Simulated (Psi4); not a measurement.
# A workflow on C3HF (SMILES C#C[C]F), part 2 of 2

Psi4 1.11.

## (4) The doublet cation: a geometry optimisation at UBLYP-D3(BJ)/6-31G(d) (density fitting, Cartesian functions) (run 3)

The input, job.py:

```python
import psi4

psi4.set_memory(1600000000)
psi4.set_num_threads(1)
psi4.core.set_output_file('psi4.out', False)

mol = psi4.geometry("""
1 2
C      0.783282     1.017559    -0.132732
C      0.056442    -0.002526     0.055134
C     -0.491408    -1.165225     0.376450
F     -1.446782    -1.927745    -0.145902
H      1.017044     2.067147    -0.063838
units angstrom
symmetry c1
""")

psi4.set_options({
    'basis': '6-31G*',
    'reference': 'uks',
})

energy_value = psi4.optimize('BLYP-D3BJ2B', molecule=mol)
print(f'BLYP-D3BJ2B energy: {energy_value:.10f} Eh')
print(mol.to_string(dtype='xyz', units='Angstrom'))
```

Run with:

```sh
$ python job.py
```

psi4.out:

```text
gradient() will perform analytic gradient computation.

   => Loading Basis Set <=

    Name: 6-31G*
    Role: ORBITAL
    Keyword: BASIS

   => BLYP-D3(BJ): Empirical Dispersion <=

        s6 =       1.000000
        s8 =       2.699600
        a1 =       0.429800
        a2 =       4.235900

         ---------------------------------------------------------
                                   SCF
                              UKS Reference
                        1 Threads,   1525 MiB Core
         ---------------------------------------------------------

  ==> Geometry <==

    Molecular point group: c1
    Full point group: C1

    Geometry (in Angstrom), charge = 1, multiplicity = 2:

       Center              X                  Y                   Z               Mass
    ------------   -----------------  -----------------  -----------------  -----------------
         C            1.181126204843     1.666470011942    -0.146123036524    12.000000000000
         C            0.454286204843     0.646385011942     0.041742963476    12.000000000000
         C           -0.093563795157    -0.516313988058     0.363058963476    12.000000000000
         F           -1.048937795157    -1.278833988058    -0.159293036524    18.998403162730
         H            1.414888204843     2.716058011942    -0.077229036524     1.007825032230

  Running in c1 symmetry.

  Rotational constants: A =      5.01773  B =      0.13881  C =      0.13544 [cm^-1]
  Rotational constants: A = 150427.82148  B =   4161.42318  C =   4060.46478 [MHz]
  Nuclear repulsion =   83.933961830813161

  Charge       = 1
  Multiplicity = 2
  Electrons    = 27
  Nalpha       = 14
  Nbeta        = 13

  ==> Algorithm <==

  SCF Algorithm Type is DF.
  DIIS enabled.
  MOM disabled.
  Fractional occupation disabled.
  Guess Type is SAD.
  Energy threshold   = 1.00e-08
  Density threshold  = 1.00e-08
  Integral threshold = 1.00e-12

  ==> Primary Basis <==

  Basis Set: 6-31G*
    Blend: 6-31G*
    Number of shells: 26
    Number of basis functions: 62
    Number of Cartesian functions: 62
    Spherical Harmonics?: false
    Max angular momentum: 2

  ==> DFT Potential <==

   => LibXC <=

    Version 7.1.2

   => Composite Functional: BLYP-D3BJ2B <=

    BLYP GGA Exchange-Correlation Functional

    Deriv               =              1
    GGA                 =           TRUE
    Meta                =          FALSE

    Exchange Hybrid     =          FALSE
    MP2 Hybrid          =          FALSE

   => Exchange Functionals <=

    1.0000     XC_GGA_X_B88

   => Correlation Functionals <=

    1.0000     XC_GGA_C_LYP

   => LibXC Density Thresholds  <==

    XC_GGA_C_LYP:  1.00E-14
    XC_GGA_X_B88:  1.00E-15

   => Molecular Quadrature <=

    Radial Scheme          =       TREUTLER
    Pruning Scheme         =           NONE
    Nuclear Scheme         =       TREUTLER

    Blocking Scheme        =         OCTREE
    BS radius alpha        =              1
    Pruning alpha          =              1
    Radial Points          =             75
    Spherical Points       =            302
    Total Points           =         106817
    Total Blocks           =            862
    Max Points             =            256
    Max Functions          =             61
    Weights Tolerance      =       1.00E-15

   => Loading Basis Set <=

    Name: (6-31G* AUX)
    Role: JKFIT
    Keyword: DF_BASIS_SCF

  ==> Integral Setup <==

  DFHelper Memory: AOs need 0.012 GiB; user supplied 0.958 GiB.
  SCF_SUBTYPE=INCORE selected. In-core MEM_DF algorithm will be used.
  Using in-core AOs.

  ==> MemDFJK: Density-Fitted J/K Matrices <==

    J tasked:                   Yes
    K tasked:                    No
    wK tasked:                   No
    Memory [MiB]:               980
    Algorithm:                 Core
    Schwarz Cutoff:           1E-12
    Mask sparsity (%):       1.3007
    Fitting Condition:        1E-10

   => Auxiliary Basis Set <=

  Basis Set: (6-31G* AUX)
    Blend: CC-PVDZ-JKFIT
    Number of shells: 105
    Number of basis functions: 349
    Number of Cartesian functions: 349
    Spherical Harmonics?: false
    Max angular momentum: 3

  Cached 100.0% of DFT collocation blocks in 0.160 [GiB].

  Minimum eigenvalue in the overlap matrix is 1.2052148557E-03.
  Reciprocal condition number of the overlap matrix is 1.9789668682E-04.
    Using symmetric orthogonalization.

  ==> Pre-Iterations <==

  SCF Guess: Superposition of Atomic Densities via on-the-fly atomic UHF (no occupation information).

   -------------------------
    Irrep   Nso     Nmo
   -------------------------
     A         62      62
   -------------------------
    Total      62      62
   -------------------------

  ==> Iterations <==

                           Total Energy        Delta E     RMS |[F,P]|

[... 12 lines left out ...]
   @DF-UKS iter  12:  -214.20519551975713   -9.58246e-09   4.16041e-07 DIIS
[... 67 lines left out ...]
    Nuclear Repulsion Energy =             83.9339618308131605
[... 162 lines left out ...]
	  Convergence Criteria     1.00e-06 *    3.00e-04 *             o    1.20e-03 *             o~
[... 150 lines left out ...]
   @DF-UKS iter  11:  -214.21478865573368   -1.93467e-10   6.67278e-08 DIIS
[... 31 lines left out ...]
    DFT Exchange-Correlation Energy =     -26.5315588530272457
[... 209 lines left out ...]
   @DF-UKS iter   4:  -214.21715811606251   -2.97127e-04   2.25824e-04 DIIS/ADIIS
[... 21 lines left out ...]
   @S   Observed:                5.000000000E-01
[... 135 lines left out ...]
	                                 ==> Convergence Check <==
[... 119 lines left out ...]
   @DF-UKS iter   8:  -214.21748799136802   -2.17020e-09   2.14722e-07 DIIS
[... 31 lines left out ...]
    Two-Electron Energy =                 180.4809729135283192
[... 219 lines left out ...]
                           Total Energy        Delta E     RMS |[F,P]|
[... 22 lines left out ...]
   @S^2 Expected:                7.500000000E-01
[... 46 lines left out ...]
 Dipole Y            :         -2.4964756            3.7197462            1.2232706
[... 208 lines left out ...]
   @DF-UKS iter   5:  -214.21757073447768   -2.16770e-08   2.31974e-06 DIIS
[... 31 lines left out ...]
    Nuclear Repulsion Energy =             85.5122406376606818
[... 131 lines left out ...]
	  Convergence Criteria     1.00e-06 *    3.00e-04 *             o    1.20e-03 *             o
[... 102 lines left out ...]
   @DF-UKS iter  11:  -214.21761211319628   -1.73372e-11   1.30134e-08 DIIS
[... 31 lines left out ...]
    Empirical Dispersion Energy =          -0.0052874847061538
[... 220 lines left out ...]
   @DF-UKS iter   1:  -214.21762576711774   -3.35203e-04   5.77723e-05 DIIS
[... 21 lines left out ...]
   @S^2 Observed:                7.604701663E-01
[... 46 lines left out ...]
 Dipole Z            :          0.0148475            0.0027320            0.0175795
[... 197 lines left out ...]
   @DF-UKS iter   6:  -214.21764109561443   -2.24453e-08   1.76433e-06 DIIS
[... 31 lines left out ...]
    Two-Electron Energy =                 180.4683824298112995
[... 219 lines left out ...]
                           Total Energy        Delta E     RMS |[F,P]|
[... 22 lines left out ...]
   @S^2 Observed:                7.604379505E-01
[... 46 lines left out ...]
 Dipole Z            :          0.0155441            0.0042028            0.0197469
[... 197 lines left out ...]
   @DF-UKS iter   6:  -214.21764620940931   -2.85070e-11   1.27275e-07 DIIS
[... 31 lines left out ...]
    DFT Exchange-Correlation Energy =     -26.5433752976169686
[... 231 lines left out ...]
	Measures of convergence in internal coordinates in au.
[... 91 lines left out ...]
   @DF-UKS iter  10:  -214.17650687633559   -3.06386e-11   1.43945e-08 DIIS
[... 31 lines left out ...]
    Empirical Dispersion Energy =          -0.0053971249416831
[... 204 lines left out ...]
   @DF-UKS iter   2:  -214.17651123212744    3.47066e-07   1.24230e-05 DIIS
[... 22 lines left out ...]
    Final Occupation by Irrep:
[... 135 lines left out ...]
	Measures of convergence in internal coordinates in au.
[... 91 lines left out ...]
  Energy and wave function converged.
[... 31 lines left out ...]
    Total Energy =                       -214.1765171149718299
[... 220 lines left out ...]
   @DF-UKS iter   3:  -214.17652176005501   -3.92971e-07   2.35627e-06 DIIS
[... 28 lines left out ...]
  @DF-UKS Final Energy:  -214.17652177319167
[... 133 lines left out ...]
	   Step    Total Energy     Delta E     Max Force     RMS Force      Max Disp      RMS Disp
[... 103 lines left out ...]
  Energy and wave function converged.
[... 31 lines left out ...]
    Total Energy =                       -214.1766120985778343
[... 220 lines left out ...]
   @DF-UKS iter   3:  -214.17661964878681   -3.49738e-06   5.38397e-06 DIIS
[... 22 lines left out ...]
    Final Occupation by Irrep:
[... 135 lines left out ...]
	Measures of convergence in internal coordinates in au.
[... 107 lines left out ...]
   @DF-UKS iter   9:  -214.17662211131116   -2.50111e-12   6.86971e-09 DIIS
[... 31 lines left out ...]
    VV10 Nonlocal Energy =                  0.0000000000000000
[... 220 lines left out ...]
   @DF-UKS iter   2:  -214.17662397635760    3.75306e-07   1.27078e-05 DIIS
[... 58 lines left out ...]
    Final Occupation by Irrep:
[... 6 lines left out ...]
  @DF-UKS Final Energy:  -214.17662437175449

   => Energetics <=

    Nuclear Repulsion Energy =             85.9172308537303309
    One-Electron Energy =                -454.2788986137981624
    Two-Electron Energy =                 180.7317214093339999
    DFT Exchange-Correlation Energy =     -26.5412814405599846
    Empirical Dispersion Energy =          -0.0053965804606931
    VV10 Nonlocal Energy =                  0.0000000000000000
    Total Energy =                       -214.1766243717544853

  UHF NO Occupations:
  HONO-2 :   12  A 1.9995020
  HONO-1 :   13  A 1.9909341
  HONO-0 :   14  A 1.0000000
  LUNO+0 :   15  A 0.0090659
  LUNO+1 :   16  A 0.0004980
  LUNO+2 :   17  A 0.0001701
  LUNO+3 :   18  A 0.0000928

Computation Completed

Properties will be evaluated at   0.000000,   0.000000,   0.000000 [a0]

Properties computed using the SCF density matrix

 Multipole Moments:

 ------------------------------------------------------------------------------------
     Multipole            Electronic (a.u.)      Nuclear  (a.u.)        Total (a.u.)
 ------------------------------------------------------------------------------------

 L = 1.  Multiply by 2.5417464519 to convert [e a0] to [Debye]
 Dipole X            :         -1.6465939            2.0516948            0.4051009
 Dipole Y            :         -2.4210813            3.3925586            0.9714773
 Dipole Z            :          0.1977940           -0.2559045           -0.0581105
 Magnitude           :                                                    1.0541592

 ------------------------------------------------------------------------------------

	total time  =          5 seconds =       0.08 minutes

         ------------------------------------------------------------
                                   SCF GRAD
         ------------------------------------------------------------

  ==> Geometry <==

    Molecular point group: c1
    Full point group: C1

    Geometry (in Angstrom), charge = 1, multiplicity = 2:

       Center              X                  Y                   Z               Mass
    ------------   -----------------  -----------------  -----------------  -----------------
         C            1.396881788664     1.478043014327    -0.016316166510    12.000000000000
         C            0.605910618913     0.519887736124    -0.133681859481    12.000000000000
         C           -0.240301490579    -0.486969691723    -0.306066825505    12.000000000000
         F           -1.167045518726    -1.088251733230     0.287214101999    18.998403162730
         H            1.014174323283     2.523763931606     0.016043374237     1.007825032230

  Nuclear repulsion =   85.917230853730331

   => Molecular Quadrature <=

    Radial Scheme          =       TREUTLER
    Pruning Scheme         =           NONE
    Nuclear Scheme         =       TREUTLER

    Blocking Scheme        =         OCTREE
    BS radius alpha        =              1
    Pruning alpha          =              1
    Radial Points          =             75
    Spherical Points       =            302
    Total Points           =         106807
    Total Blocks           =            857
    Max Points             =            256
    Max Functions          =             61
    Weights Tolerance      =       1.00E-15

  -Total Gradient:
     Atom            X                  Y                   Z
    ------   -----------------  -----------------  -----------------
       1        0.022800845646    -0.040893638428     0.020425479118
       2        0.026907033200     0.038374282216    -0.007701479896
       3       -0.028239869895     0.011541846607    -0.002322632614
       4        0.011338613718    -0.005493701748     0.003068512003
       5       -0.032853078325    -0.003545651722    -0.013360319490

	total time  =          1 seconds =       0.02 minutes

    			-----------------------------------------

    			 OPTKING 3.0: for geometry optimizations

    			        with contributions from

    			-----------------------------------------

	                            ===> Fragment 1 <==

	 Z (Atomic Numbers)          Masses                          Geom
	       6.000000            12.000000          2.63972401  2.79309650 -0.03083309
	       6.000000            12.000000          1.14500513  0.98244544 -0.25262210
	       6.000000            12.000000         -0.45410400 -0.92023935 -0.57838248
	       9.000000            18.998403         -2.20539641 -2.05649773  0.54275599
	       1.000000             1.007825          1.91651171  4.76922264  0.03031758

	 - Coordinate -           - BOHR/RAD -       - ANG/DEG -
	 R(1,2)           =         2.358354           1.247987
	 R(1,5)           =         2.105196           1.114022
	 R(2,3)           =         2.506687           1.326482
[... 6 lines of this table left out ...]
	 D(4,3,1,5)       =        -1.170002         -67.036184

	        --- Internal Coordinate Step in ANG or DEG, aJ/ANG or AJ/DEG ---
	-------------------------------------------------------------------------------
	           Coordinate      Previous         Force          Change          New
	           ----------      --------        ------          ------        ------
	               R(1,2)       1.24799        0.32713        0.00002       1.24800
	               R(1,5)       1.11402       -0.06241       -0.00001       1.11401
	               R(2,3)       1.32648       -0.04956        0.00001       1.32649
[... 6 lines of this table left out ...]
	           D(4,3,1,5)     -67.03618        0.00137       -0.00090     -67.03709
	-------------------------------------------------------------------------------

	                                 ==> Convergence Check <==

	Measures of convergence in internal coordinates in au.

	Criteria marked as inactive (o), active & met (*), and active & unmet ( ).

	----------------------------------------------------------------------------------------------
	   Step    Total Energy     Delta E     Max Force     RMS Force      Max Disp      RMS Disp
	----------------------------------------------------------------------------------------------
	  Convergence Criteria     1.00e-06 *    3.00e-04 *             o    1.20e-03 *             o
	----------------------------------------------------------------------------------------------
	    30    -214.17662437   -2.26e-06      7.03e-02      2.85e-02 o    9.93e-04 *    3.16e-04 o  ~
	----------------------------------------------------------------------------------------------

Next Geometry in Ang
	Fragment 1 (Ang)

	    C   1.3969155982   1.4780187898  -0.0167788315
	    C   0.6057549961   0.5199784403  -0.1339719705
	    C  -0.2405667814  -0.4868239087  -0.3061954134
	    F  -1.1667726903  -1.0884285801   0.2876021053
	    H   1.0142885991   2.5237285158   0.0165367349

    Structure for next step:
    Molecular point group: c1
    Full point group: C1

    Geometry (in Angstrom), charge = 1, multiplicity = 2:

    C            1.396903934742     1.478033937214    -0.016730485066
    C            0.605743332710     0.519993587752    -0.133923624058
    C           -0.240578444849    -0.486808761295    -0.306147066885
    F           -1.166784353755    -1.088413432732     0.287650451733
    H            1.014276935656     2.523743663209     0.016585081346

PsiException: Could not converge geometry optimization in 50 iterations.

[set-up sections that repeat, and orbital energies of the middle runs, are left out above]
```

Wall time 5.3 min (1 thread of AMD EPYC 7R43 (Zen 3), shared host); peak memory 0.42 GiB.

The run stopped without converging.

## (5) What came out

This closing draws on all 2 parts.

| quantity | value |
| --- | --- |
| run 1, UBLYP-D3(BJ)/6-31G*: total energy at the end | -214.51390 Eh |
| run 1, UBLYP-D3(BJ)/6-31G*: dipole moment | 1.06 D |
| run 1, UBLYP-D3(BJ)/6-31G*: HOMO energy (highest over α and β) | -4.62 eV |
| run 1, UBLYP-D3(BJ)/6-31G*: LUMO energy (lowest over α and β) | -3.62 eV |
| run 1, UBLYP-D3(BJ)/6-31G*: dispersion energy | -13.87 kJ/mol |
| run 1, UBLYP-D3(BJ)/6-31G*: ⟨S²⟩ | 2.029 |
| doublet cation, run 2: total energy | -214.20520 Eh |
| doublet cation, run 2: HOMO energy (highest over α and β) | -13.35 eV |
| doublet cation, run 2: LUMO energy (lowest over α and β) | -12.15 eV |
| doublet cation, run 2: dispersion energy | -13.87 kJ/mol |
| doublet cation, run 2: ⟨S²⟩ | 0.761 |
| doublet cation, run 3 | no result (not converged) |

In words: The optimisation (run 1, UBLYP-D3(BJ)/6-31G*) took 20 steps and changed the energy by -0.167 eV. 1 of the 3 runs did not end normally.
